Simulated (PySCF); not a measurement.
## Two-dimensional NMR puzzle

Compound of formula C4H4F2. Correlations simulated from computed shifts and couplings:

HSQC (one-bond C–H):
```csv
δH,δC,"$^{1}J$(C,H) (Hz)"
2.37,69.1,278
1.71,28.5,138
```

HMBC (two and three bonds, |J| ≥ 2.5 Hz):
```csv
δH,δC [abs. J in Hz]
2.37,"117.6 [4.2], 75.3 [51.8]"
1.71,"117.6 [4.4], 75.3 [3.2]"
```

Carbons without hydrogens: δ 117.6, 75.3.

Rapidly exchanging positions averaged, no solvent, non-relativistic, one computed conformer. GIAO KT3/pcSseg-2 shieldings; B3LYP/pcJ-1 coupling constants (spin–dipole term only in couplings to heteroatoms); coordinates at the PBE0-D3(BJ)/def2-SVP level; PySCF 2.14.0 with density-fitted response routines.

Shifts are taken against calculated references (same method and geometry level): $^{1}$H (σ = 31.35 ppm) and $^{13}$C (σ = 181.31 ppm) against TMS.

Exchangeable hydrogens are left out of these lists, and C,H couplings along chains are those of one rotamer, so weak HMBC peaks may be missing or extra.

Task: Work out the connectivity.

Result: SMILES C#CC(C)(F)F.

Atom-mapped SMILES (the numbers label the heavy atoms): `[CH:1]#[C:2][C:3]([CH3:4])([F:5])[F:6]` (H(Xn): hydrogen on atom n).

1. δC 117.6 is C3, a propargylic fully substituted sp3 carbon bonded to 2 F.
2. δC 75.3 is C2, an alkyne carbon.
3. δC 69.1 is C1, a terminal alkyne carbon (δH 2.37).
4. δC 28.5 is C4, a methyl carbon (δH 1.71).
5. HMBC from δH 2.37 reaches the proton-free carbons C3, C2.
6. HMBC from δH 1.71 reaches the proton-free carbons C3, C2.

The data come from this structure; uniqueness wasn't tested.

Common functionals overestimate the size of one-bond C–F couplings by tens of Hz; these are unscaled. Shifts are as computed, not scaled to solution data. Of 1211 compounds with measured shifts, 218 miss one by over three times the rms of a fit or turn the order of signals round; such compounds aren't used in these exercises.

Wall time of the runs with 10 atoms in the input: B3LYP/pcJ-1 indirect spin-spin coupling, 38 s; KT3/pcSseg-2 NMR shielding, 62 s. They ran on one thread of Arm Neoverse N1. This isn't a like-for-like benchmark. The hosts were shared, so the times are rough.
